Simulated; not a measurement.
Rutile PbO2 was calculated with PBE (plane waves, PAW).

A relaxed, unreconstructed slab of the (100) face has 18 atoms, two equal faces of 17.500 Å² each and an energy of -78231.0004 eV. A bulk cell of 6 atoms with the same orientation and in-plane k mesh has -26077.4824 eV. Energies are extrapolated to zero smearing.

Numerical settings: plane-wave cutoff 500 eV, 10×14×1 k mesh (along the axes of the cell as run), Fermi–Dirac smearing 0.05 eV, scalar-relativistic PAW data made under PBE.

Worked out: γ = (E_slab − N E_bulk per atom)/2A = [-78231.0004 − 18 × (-26077.4824/6)]/(2 × 17.500) = 0.0413 eV/Å². With 16.022 J/m² per eV/Å² this is 0.66 J/m², or 0.72 eV per surface cell and face.
